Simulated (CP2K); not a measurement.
**C3H4F2 (SMILES C/C(F)=C\F): GFN2-xTB**

Aim: the vertical ionisation energy of C3H4F2 at GFN2-xTB, from 2 runs. 

The results are computed with CP2K 2026.2.

1 further run of the same task is left out (set aside as unsound or not needed).

## Step 1: The molecule

C3H4F2: 9 atoms, total charge 0, spin state singlet. SMILES: `C/C(F)=C\F`. The shape is that of a PBE0-D4/def2-TZVP optimisation.

Bond lengths: C1–C2 1.476 Å, C2–F3 1.346 Å, C2–C4 1.323 Å, C4–F5 1.339 Å, C1–H6 1.089 Å, C1–H7 1.093 Å, C1–H8 1.093 Å, C4–H9 1.082 Å. Some angles: C1–C2–F3 114.4°, C1–C2–C4 128.4°, F3–C2–C4 117.1°, C2–C4–F5 120.9°, C2–C1–H6 110.3°, C2–C1–H7 110.4°, C2–C1–H8 110.3°, C2–C4–H9 124.5°, F5–C4–H9 114.6°, H6–C1–H7 109.0°.

## Step 2: The energy at GFN2-xTB

Input file molecule.inp:

```
&FORCE_EVAL
  METHOD Quickstep
  &DFT
    &QS
      METHOD XTB
      EPS_DEFAULT 1.0E-10
      &XTB
        GFN_TYPE TBLITE
        &TBLITE
          METHOD GFN2
        &END TBLITE
        CHECK_ATOMIC_CHARGES F
      &END XTB
    &END QS
    &POISSON
      PERIODIC NONE
      POISSON_SOLVER ANALYTIC
    &END POISSON
    &SCF
      SCF_GUESS ATOMIC
      EPS_SCF 1.0E-07
      MAX_SCF 150
      ADDED_MOS 8
      &DIAGONALIZATION
        ALGORITHM STANDARD
      &END DIAGONALIZATION
      &MIXING
        METHOD DIRECT_P_MIXING
        ALPHA 0.4
      &END MIXING
      &SMEAR ON
        METHOD FERMI_DIRAC
        ELECTRONIC_TEMPERATURE [K] 300
      &END SMEAR
    &END SCF
    &PRINT
      &MOMENTS
        PERIODIC F
        REFERENCE COM
        MAX_MOMENT 1
      &END MOMENTS
      &MO ON
        ENERGIES T
        OCCUPATION_NUMBERS T
        NDIGITS 6
        &EACH
          QS_SCF 0
        &END EACH
        ADD_LAST NUMERIC
      &END MO
      &HIRSHFELD OFF
      &END HIRSHFELD
    &END PRINT
  &END DFT
  &SUBSYS
    &CELL
      ABC 19.3 19.7 19.2
      PERIODIC NONE
    &END CELL
    &COORD
      UNIT bohr
      C     -0.1579811    -1.7113360    -1.3362253
      C      0.8760770     0.3662289     0.2095706
      F      3.4088770     0.5793900     0.1269896
      C     -0.3605597     2.0065112     1.6340462
      F     -2.8835331     1.9241191     1.8194283
      H     -2.2089009    -1.7651932    -1.1778663
      H      0.6128382    -3.5237723    -0.7120488
      H      0.3571582    -1.4552781    -3.3208157
      H      0.5232652     3.4920249     2.7247961
    &END COORD
    &TOPOLOGY
      &CENTER_COORDINATES
      &END CENTER_COORDINATES
    &END TOPOLOGY
  &END SUBSYS
&END FORCE_EVAL

&GLOBAL
  PROJECT_NAME molecule
  RUN_TYPE ENERGY
  PRINT_LEVEL MEDIUM
&END GLOBAL
```

Run with:

```console
OMP_NUM_THREADS=1 cp2k.psmp -i molecule.inp -o molecule.out
```

The program printed, shortened:

```text
CP2K| version string:                                       CP2K version 2026.2
[...]
 GLOBAL| Method name                                                        CP2K
[...]
 GLOBAL| Run type                                                         ENERGY
[...]
                             - Atoms:                                          9
[...]
                             - Spherical basis functions:                     24
[...]
 Number of electrons:                                                         30
[...]
  *** SCF run converged in    13 steps ***
[...]
  Fermi energy:                                                -0.26391447818189
[...]
 TB_DIPOLE| Moment [Debye]         -0.17747633      -0.86918673      -0.67207422
 TB_DIPOLE| Derivative [a.u.]       0.00000000       0.00000000       0.00000000
[...]
 ENERGY| Total FORCE_EVAL ( QS ) energy [hartree]            -17.897131290502827
[...]
```

It took 0.22 s on 1 thread of Arm Neoverse V2, shared host.

## Step 3: The doublet cation at the same level

Input file job.inp:

```
&GLOBAL
  PROJECT_NAME job
  RUN_TYPE ENERGY
  PRINT_LEVEL MEDIUM
&END GLOBAL
&FORCE_EVAL
  METHOD QS
  &DFT
    CHARGE 1
    MULTIPLICITY 2
    UKS T
    &QS
      METHOD XTB
      EPS_DEFAULT 1.0E-10
      &XTB
        GFN_TYPE TBLITE
        &TBLITE
          METHOD GFN2
        &END TBLITE
        CHECK_ATOMIC_CHARGES F
      &END XTB
    &END QS
    ! no periodic images
    &POISSON
      PERIODIC NONE
      POISSON_SOLVER ANALYTIC
    &END POISSON
    ! self-consistent field
    &SCF
      SCF_GUESS ATOMIC
      EPS_SCF 1.0E-07
      MAX_SCF 150
      ADDED_MOS 8
      &DIAGONALIZATION
        ALGORITHM STANDARD
      &END DIAGONALIZATION
      &MIXING
        METHOD DIRECT_P_MIXING
        ALPHA 0.4
      &END MIXING
      &SMEAR ON
        METHOD FERMI_DIRAC
        ELECTRONIC_TEMPERATURE [K] 300
        FIXED_MAGNETIC_MOMENT 1.0
      &END SMEAR
    &END SCF
    &PRINT
      &MOMENTS
        PERIODIC F
        REFERENCE COM
        MAX_MOMENT 1
      &END MOMENTS
      &MO ON
        ENERGIES T
        OCCUPATION_NUMBERS T
        NDIGITS 6
        &EACH
          QS_SCF 0
        &END EACH
        ADD_LAST NUMERIC
      &END MO
      &HIRSHFELD OFF
      &END HIRSHFELD
    &END PRINT
  &END DFT
  &SUBSYS
    &CELL
      ABC [angstrom] 19.3 19.7 19.2
      PERIODIC NONE
    &END CELL
    &COORD
      UNIT bohr
      C     -0.1579811    -1.7113360    -1.3362253
      C      0.8760770     0.3662289     0.2095706
      F      3.4088770     0.5793900     0.1269896
      C     -0.3605597     2.0065112     1.6340462
      F     -2.8835331     1.9241191     1.8194283
      H     -2.2089009    -1.7651932    -1.1778663
      H      0.6128382    -3.5237723    -0.7120488
      H      0.3571582    -1.4552781    -3.3208157
      H      0.5232652     3.4920249     2.7247961
    &END COORD
    &TOPOLOGY
      &CENTER_COORDINATES
      &END CENTER_COORDINATES
    &END TOPOLOGY
  &END SUBSYS
&END FORCE_EVAL
```

Run with:

```console
OMP_NUM_THREADS=1 cp2k.psmp -i job.inp -o job.out
```

The program printed, shortened:

```text
CP2K| version string:                                       CP2K version 2026.2
[...]
 GLOBAL| Method name                                                        CP2K
[...]
 GLOBAL| Run type                                                         ENERGY
[...]
                             - Atoms:                                          9
[...]
                             - Spherical basis functions:                     24
[...]
 Number of electrons:                                                         15
[...]
  *** SCF run converged in    17 steps ***
[...]
  Fermi energy:                                                -0.61727421963768
[...]
 TB_DIPOLE| Moment [Debye]         -0.50388802      -1.86225701      -1.42688493
 TB_DIPOLE| Derivative [a.u.]       0.00000000       0.00000000       0.00000000
[...]
 ENERGY| Total FORCE_EVAL ( QS ) energy [hartree]            -17.349645026310252
[...]
```

Run time: 0.24 s. Hardware: 1 thread of Arm Neoverse V2, shared host.

## Step 4: Results

At GFN2-xTB:

```
                                                 quantity         value
                             singlet C3H4F2: total energy  -17.89713 Eh
singlet C3H4F2: dipole moment (from atomic charges alone)        1.11 D
                              singlet C3H4F2: HOMO energy     -11.36 eV
                              singlet C3H4F2: LUMO energy      -6.29 eV
                            singlet C3H4F2: HOMO–LUMO gap       5.07 eV
                        singlet C3H4F2: dispersion energy  -9.49 kJ/mol
                             doublet cation: total energy  -17.34965 Eh
       doublet cation: HOMO energy (highest over α and β)     -18.64 eV
        doublet cation: LUMO energy (lowest over α and β)     -18.35 eV
                        doublet cation: dispersion energy  -7.79 kJ/mol
       vertical ionisation energy (to the doublet cation)     14.898 eV
```

In words: The vertical ionisation energy comes to 14.90 eV (1437 kJ/mol). xTB total energies overstate such differences by several eV unless an empirical shift is taken off; none is applied here. The dipole (singlet C3H4F2) comes from point charges on the atoms alone, without atomic dipoles, so it is partial.
